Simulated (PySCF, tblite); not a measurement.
Species: 1,3,5-hexatriyne, C₆H₂.
Numbering: `[CH:1]#[C:2][C:3]#[C:4][C:5]#[CH:6]` (hydrogens: H7 on C1; H8 on C6)

Structure optimised with GFN2-xTB, isolated species.

(1) List the bond lengths and angles at this level.

Answers

(1) 
```tsv
bond	length (Å)
C1≡C2, C5≡C6	1.207
C2–C3, C4–C5	1.350
C3≡C4	1.216
C1–H7, C6–H8	1.048
```

Bonds in one row agree within 0.01 Å and their mean is given. A selection of angles:
```tsv
angle	degrees
C2–C1–H7	180.0
C1–C2–C3	180.0
C2–C3–C4	179.9
```

The 5 C–C bonds span 1.207 Å (C5≡C6, drawn triple) to 1.351 Å (C2–C3, drawn single), a spread of 0.144 Å.

Point group: D∞h (tolerance 0.08 Å). GFN2-xTB frequencies: not computed here.

---

Species: C3H7S (charge -1).
Atom-mapped SMILES: `[CH3:1][CH:2]([CH3:3])[S-:4]` (hydrogens: H5, H6, H7 on C1; H8 on C2; H9, H10, H11 on C3)

The geometry is computed with GFN2-xTB (gas phase).

Q: List the bond lengths and angles at this level.

A: 
```tsv
bond	length (bohr)	order
C1–C2, C2–C3	2.887	single
C2–S4	3.425	single
C1–H5 and 5 like bonds	2.063	single
C2–H8	2.086	single
```

Bonds in one row agree within 0.02 bohr and their mean is given. Orders are formal, as drawn. A selection of angles:
```tsv
angle	degrees
C2–C1–H5	109.9
C2–C1–H6	111.4
H5–C1–H6	108.9
H5–C1–H7	108.1
C1–C2–C3	110.3
C1–C2–S4	110.8
C1–C2–H8	108.5
S4–C2–H8	107.8
```

Point group: Cs (every atom within 0.08 Å of its image). Its GFN2-xTB frequencies are all real (lowest 199 cm⁻¹).

---

Compound: FeF3 (sextet state).
Bonds: Fe1–F2, Fe1–F3, Fe1–F4.

The calculation used PySCF, PBE0-D3(BJ)/def2-SVP geometry optimisation, gas phase.

List the bond lengths and angles at this level.

```tsv
bond	length (bohr)
Fe1–F2, Fe1–F3, Fe1–F4	3.302
```

Bonds in one row agree within 0.02 bohr and their mean is given. A selection of angles:
```tsv
angle	degrees
F2–Fe1–F3	119.7
```

Fe1 (iron bonded to 3 F) is planar (angles 120.4°, 119.9° and 119.7°, sum 360.0°, 0.00 Å off the plane of its three neighbours). All 3 F–Fe bonds measure 1.747 to 1.748 Å. The 4 heavy atoms lie in one plane (0.001 Å rms).

Point group: D3h (every atom within 0.08 Å of its image). Not checked by PBE0-D3(BJ)/def2-SVP frequencies. ⟨S²⟩ = 8.757 (exact for a sextet: 8.75).

Neither the SCF state along the optimisation nor the shape of the open-shell metal species was proved the lowest: other solutions of the same spin, or a structure of lower symmetry, can lie below.

---

Compound: BH2F.
Bonds: B1–F2. Hydrogens: H3, H4 on B1.

Method used: PBE0-D3(BJ)/def2-SVP geometry optimisation, gas phase in PySCF 2.14.0.

(1) List the bond lengths and angles at this level.

## Answers

(1) 
```tsv
bond	length (Å)
B1–F2	1.316
B1–H3, B1–H4	1.209
```

Bonds in one row agree within 0.01 Å and their mean is given. A selection of angles:
```tsv
angle	degrees
F2–B1–H3	117.8
H3–B1–H4	124.4
```

B1 (three-coordinate boron) is planar (angles 124.4°, 117.8° and 117.8°, sum 360.0°, 0.00 Å off the plane of its three neighbours).

Point group: C2v (every atom within 0.08 Å of its image). Not checked by PBE0-D3(BJ)/def2-SVP frequencies.

Timing: 4 of the runs behind this (PySCF; inputs of 4 to 11 atoms) took 3.1 to 26 s of wall time each, on one thread of Arm Neoverse N1 (where recorded). Some hosts were shared with other jobs, which can slow a run.
